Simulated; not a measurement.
Candidate structures of Co, relaxed level by level: Co (Fd-3m, No. 227, 6 atoms in the cell; start mp-1072089; another form than the element's usual one); Co (P-3m1, No. 164, 2 atoms in the cell; start mp-1271142; hcp but for a slight shift of the atoms along c); Co (model structure, started from the Mn type, P4₁32, No. 213, 20 atoms in the cell); Co (model structure, started from the diamond type, Fd-3m, No. 227, 2 atoms in the cell); Co (model structure, started from the simple cubic type, Pm-3m, No. 221, 1 atom in the cell); hcp Co. Levels: r²SCAN (plane waves, PAW).

### Question
Which structure has the lowest energy at each level, and how far above it lie the others?

### Answer
Lowest: r²SCAN, Co (P-3m1, No. 164, 2 atoms in the cell; start mp-1271142; hcp but for a slight shift of the atoms along c). It is practically the same structure as hcp Co, and the 3 meV/atom between them is too small to tell them apart, so hcp Co is in effect the lowest form here. Energies above the lowest of these candidates, meV/atom:

```csv
structure,r²SCAN
"Co (P-3m1, No. 164, 2 atoms in the cell; start mp-1271142; hcp but for a slight shift of the atoms along c)",0
hcp Co,3
"Co (model structure, started from the Mn type, P4₁32, No. 213, 20 atoms in the cell)",28
"Co (Fd-3m, No. 227, 6 atoms in the cell; start mp-1072089; another form than the element's usual one)",158
"Co (model structure, started from the simple cubic type, Pm-3m, No. 221, 1 atom in the cell)",747
"Co (model structure, started from the diamond type, Fd-3m, No. 227, 2 atoms in the cell)",1349
```

Started from the hcp prototype: hcp Co.

Static-lattice energies; unlike cells have unlike k meshes, which leaves some meV/atom of uncertainty, and other structures than these can lie lower.

Note: the magnetic order (ferromagnetic in hcp Co) was assumed, not searched for or taken from measurement. Note: the relaxation could not lower the start's symmetry, so the cell can be a saddle point above a distorted one.

A model structure was made by putting elements into a prototype or built by hand; it is no filed structure, need not be a known phase, and can be a saddle point held by its symmetry.

A start named mp-… is a Materials Project structure, which need not be a measured phase.
